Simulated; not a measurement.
Program: an electronic-structure code.

input.yaml

```yaml
crystal:
  periodic: [false, false, false]
  atoms:
    - { symbol: Si, position_ang: [0.241351, 0.0, 0.170788] }
    - { symbol: H, position_ang: [0.241306, 0.0, 1.65808] }
    - { symbol: H, position_ang: [1.643635, 0.0, -0.324834] }
    - { symbol: H, position_ang: [-0.459796, 1.214394, -0.325068] }
    - { symbol: H, position_ang: [-0.459796, -1.214394, -0.325068] }
basis:
  gaussian: { orbitals: def2-SVP }
hamiltonian:
  xc: cam_b3lyp
neb:
  order_check: false
  images: 4
  f_tol: 0.05
  max_iterations: 8
  climbing: false
  final_atoms:
    - { symbol: Si, position_ang: [0.21786692, 0.0, -0.71582357] }
    - { symbol: H, position_ang: [0.72929125, 0.0, 1.08155942] }
    - { symbol: H, position_ang: [1.40480861, 0.0, 0.61738428] }
    - { symbol: H, position_ang: [-0.57263339, 1.12021, -0.06461106] }
    - { symbol: H, position_ang: [-0.57263339, -1.12021, -0.06461106] }
  initial_path: idpp
  optimiser: bfgs
```

Command:

```bash
$ dft run input.yaml --threads 1 --pin off --max-ram 2048MiB --backend cpu --events-out ev --progress --plain --runs-dir out
```

**Question.** Does this input run?

**Answer.** The input was rejected before any iteration.

```
Error: YAML parse error: error: line 26 column 14: unknown variant `bfgs`, expected one of quadratic_models, fire, lbfgs
  --> <input>:26:14
   |
24 |     - { symbol: H, position_ang: [-0.57263339, -1.12021, -0.06461106] }
25 |   initial_path: idpp
26 |   optimiser: bfgs
   |              ^ unknown variant `bfgs`, expected one of quadratic_models, fire, lbfgs
```

The CAM-B3LYP/def2-SVP path search behind this (5 atoms in its input) lasted 0.02 s of wall time on one thread of Intel Xeon Platinum 8488C (Sapphire Rapids). The host was shared, so the time is rough. The program was a development build.
